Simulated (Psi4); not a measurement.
# BH2O (SMILES [BH]O): UB3LYP/def2-SVP (sweep point 6)

Aim: the vertical doublet–quartet gap of BH2O at UB3LYP/def2-SVP (sweep point 6), from 2 runs. Input form: a Python script.

Program for the calculation: Psi4 1.11.

4 further runs of the same task are left out: 4 set aside as unsound or not needed.

## (1) Starting point

The species is BH2O (4 atoms), meant as a doublet with charge 0. As SMILES, `[BH]O`. The shape is that of a PBE0-D4/def2-TZVP optimisation.

Bond lengths: B1–O2 1.333 Å, B1–H3 1.201 Å, O2–H4 0.961 Å. Angles: B1–O2–H4 114.6°, O2–B1–H3 121.0°.

## (2) A single-point energy at UB3LYP/def2-SVP (sweep point 6)

bh2o.py reads:

```python
import psi4

psi4.set_memory('1600 MB')
psi4.set_num_threads(1)
psi4.core.set_output_file('output.dat', False)

mol = psi4.geometry("""
0 2
B     -0.01152733    -0.91746203     0.73378065
O      0.22620022     1.02895587    -0.84773114
H     -2.01104654    -1.95095325     1.02101903
H      1.90125345     1.72569790    -0.94542998
units bohr
symmetry c1
""")

psi4.set_options({
    'reference': 'uks',
    'puream': True,
    'scf_type': 'pk',
    'dft_radial_points': 99,
    'dft_spherical_points': 590,
    'maxiter': 150,
})

energy_value = psi4.energy('b3lyp/def2-SVP', molecule=mol)
print('E =', round(energy_value, 9))
for k, v in sorted(psi4.core.scalar_variables().items()):
    print(f'{k:45s} {v:18.10f}')
```

On the command line:

```bash
$ python bh2o.py
```

output.dat:

```text
[...]
  Running in c1 symmetry.
[...]
  Nuclear repulsion =   25.941696505943401
[...]
  Multiplicity = 2
[...]
  Nalpha       = 8
  Nbeta        = 7
[...]
    Number of basis functions: 38
[...]
   @UKS iter   1:  -101.02996893469768   -3.42414e-01   1.51379e-02 ADIIS/DIIS
[...]
   @UKS iter   8:  -101.16255238841551   -1.13126e-08   7.82847e-07 DIIS
[...]
   @S^2 Observed:                7.514285189E-01
[...]
    Orbital Energies [Eh]
    ---------------------
    Alpha Occupied:
       1A    -19.181890     2A     -6.798809     3A     -1.044341
       4A     -0.593623     5A     -0.438614     6A     -0.412500
       7A     -0.390656     8A     -0.191278
    Alpha Virtual:
       9A     -0.020767    10A      0.041456    11A      0.161739
      12A      0.184216    13A      0.221768    14A      0.284716
      15A      0.306593    16A      0.512224    17A      0.543489
      18A      0.681382    19A      0.916224    20A      0.928944
      21A      0.945676    22A      0.968633    23A      1.094135
      24A      1.126286    25A      1.247155    26A      1.353382
[...]
  @UKS Final Energy:  -101.16255238841551
   => Energetics <=
    Nuclear Repulsion Energy =             25.9416965059434013
    One-Electron Energy =                -188.5889579161315055
    Two-Electron Energy =                  72.2919039097785401
    DFT Exchange-Correlation Energy =     -10.8071948880059470
    Empirical Dispersion Energy =           0.0000000000000000
    VV10 Nonlocal Energy =                  0.0000000000000000
    Total Energy =                       -101.1625523884155058
[...]
 Multipole Moments:
 ------------------------------------------------------------------------------------
     Multipole            Electronic (a.u.)      Nuclear  (a.u.)        Total (a.u.)
 ------------------------------------------------------------------------------------
 L = 1.  Multiply by 2.5417464519 to convert [e a0] to [Debye]
 Dipole X            :          0.5637941           -0.1051617            0.4586324
 Dipole Y            :          0.1408104            0.2503438            0.3911542
 Dipole Z            :          0.0468932           -0.2436892           -0.1967960
 Magnitude           :                                                    0.6340930
[...]
```

The script printed:

```text
E = -101.162552388
CURRENT ENERGY                                   -101.1625523884
CURRENT REFERENCE ENERGY                         -101.1625523884
DD SOLVATION ENERGY                                 0.0000000000
DFT FUNCTIONAL TOTAL ENERGY                      -101.1625523884
DFT TOTAL ENERGY                                 -101.1625523884
DFT VV10 ENERGY                                     0.0000000000
DFT XC ENERGY                                     -10.8071948880
GRID ELECTRONS ALPHA                                7.9999999897
GRID ELECTRONS BETA                                 6.9999999903
GRID ELECTRONS TOTAL                               14.9999999800
NUCLEAR REPULSION ENERGY                           25.9416965059
ONE-ELECTRON ENERGY                              -188.5889579161
PCM POLARIZATION ENERGY                             0.0000000000
PE ENERGY                                           0.0000000000
SCF ITERATION ENERGY                             -101.1625523884
SCF ITERATIONS                                      8.0000000000
SCF TOTAL ENERGY                                 -101.1625523884
TWO-ELECTRON ENERGY                                72.2919039098
XC GRID RADIAL POINTS                              99.0000000000
XC GRID SPHERICAL POINTS                          590.0000000000
XC GRID TOTAL POINTS                           225042.0000000000
```

It took 6.3 s on 1 thread of Intel Xeon Platinum 8488C (Sapphire Rapids), shared host; peak memory 0.45 GiB.

## (3) The quartet, same level

run.py reads:

```python
import psi4

psi4.set_memory(1600000000)
psi4.set_num_threads(1)
psi4.core.set_output_file('psi4.out', False)

geom = psi4.geometry("""
0 4
B     -0.01152733    -0.91746203     0.73378065
O      0.22620022     1.02895587    -0.84773114
H     -2.01104654    -1.95095325     1.02101903
H      1.90125345     1.72569790    -0.94542998
units bohr
symmetry c1
""")

psi4.set_options(dict(reference='uks', puream=True, scf_type='pk', dft_radial_points=99, dft_spherical_points=590, maxiter=150))

E = psi4.energy("b3lyp/def2-SVP")
print('E =', round(E, 9))
for k, v in sorted(psi4.core.scalar_variables().items()):
    print(f'{k:45s} {v:18.10f}')
```

On the command line:

```bash
$ python run.py
```

psi4.out:

```text
[...]
  Running in c1 symmetry.
[...]
  Nuclear repulsion =   25.941696505943401
[...]
  Multiplicity = 4
[...]
  Nalpha       = 9
  Nbeta        = 6
[...]
    Number of basis functions: 38
[...]
   @UKS iter   1:  -100.70744765555750   -1.98928e-02   1.62303e-02 ADIIS/DIIS
[...]
   @UKS iter  18:  -100.88112304976501   -6.13248e-09   6.27798e-07 DIIS
[...]
   @S^2 Observed:                3.753578136E+00
[...]
    Orbital Energies [Eh]
    ---------------------
    Alpha Occupied:
       1A    -19.260472     2A     -6.774504     3A     -1.120574
       4A     -0.653781     5A     -0.499865     6A     -0.490106
       7A     -0.469428     8A     -0.192695     9A     -0.118727
    Alpha Virtual:
      10A      0.013367    11A      0.139891    12A      0.162378
      13A      0.215238    14A      0.286239    15A      0.290682
      16A      0.479599    17A      0.508454    18A      0.638970
      19A      0.861148    20A      0.873996    21A      0.915541
      22A      0.935387    23A      1.066427    24A      1.081310
      25A      1.207638    26A      1.314671    27A      1.425212
[...]
  @UKS Final Energy:  -100.88112304976501
   => Energetics <=
    Nuclear Repulsion Energy =             25.9416965059434013
    One-Electron Energy =                -187.7877093269626414
    Two-Electron Energy =                  71.7436819925066800
    DFT Exchange-Correlation Energy =     -10.7787922212524592
    Empirical Dispersion Energy =           0.0000000000000000
    VV10 Nonlocal Energy =                  0.0000000000000000
    Total Energy =                       -100.8811230497650087
[...]
 Multipole Moments:
 ------------------------------------------------------------------------------------
     Multipole            Electronic (a.u.)      Nuclear  (a.u.)        Total (a.u.)
 ------------------------------------------------------------------------------------
 L = 1.  Multiply by 2.5417464519 to convert [e a0] to [Debye]
 Dipole X            :          0.2978492           -0.1051617            0.1926876
 Dipole Y            :          0.5799755            0.2503438            0.8303193
 Dipole Z            :         -0.2560132           -0.2436892           -0.4997024
 Magnitude           :                                                    0.9880593
[...]
```

On the terminal:

```text
E = -100.88112305
CURRENT ENERGY                                   -100.8811230498
CURRENT REFERENCE ENERGY                         -100.8811230498
DD SOLVATION ENERGY                                 0.0000000000
DFT FUNCTIONAL TOTAL ENERGY                      -100.8811230498
DFT TOTAL ENERGY                                 -100.8811230498
DFT VV10 ENERGY                                     0.0000000000
DFT XC ENERGY                                     -10.7787922213
GRID ELECTRONS ALPHA                                8.9999999769
GRID ELECTRONS BETA                                 6.0000000060
GRID ELECTRONS TOTAL                               14.9999999828
NUCLEAR REPULSION ENERGY                           25.9416965059
ONE-ELECTRON ENERGY                              -187.7877093270
PCM POLARIZATION ENERGY                             0.0000000000
PE ENERGY                                           0.0000000000
SCF ITERATION ENERGY                             -100.8811230498
SCF ITERATIONS                                     18.0000000000
SCF TOTAL ENERGY                                 -100.8811230498
TWO-ELECTRON ENERGY                                71.7436819925
XC GRID RADIAL POINTS                              99.0000000000
XC GRID SPHERICAL POINTS                          590.0000000000
XC GRID TOTAL POINTS                           225042.0000000000
```

It took 10 s on 1 thread of Intel Xeon Platinum 8488C (Sapphire Rapids), shared host; peak memory 0.45 GiB.

## (4) Outcome

Level: UB3LYP/def2-SVP (sweep point 6).

```
                                        quantity          value
                           doublet: total energy  -101.16255 Eh
                          doublet: dipole moment         1.61 D
     doublet: HOMO energy (highest over α and β)       -5.20 eV
      doublet: LUMO energy (lowest over α and β)       -1.35 eV
                                   doublet: ⟨S²⟩          0.751
                           quartet: total energy  -100.88112 Eh
                          quartet: dipole moment         2.51 D
     quartet: HOMO energy (highest over α and β)       -3.23 eV
                                   quartet: ⟨S²⟩          3.754
vertical energy of the quartet above the doublet       7.658 eV
```

At this shape the quartet lies 7.66 eV (177 kcal/mol) above the doublet.
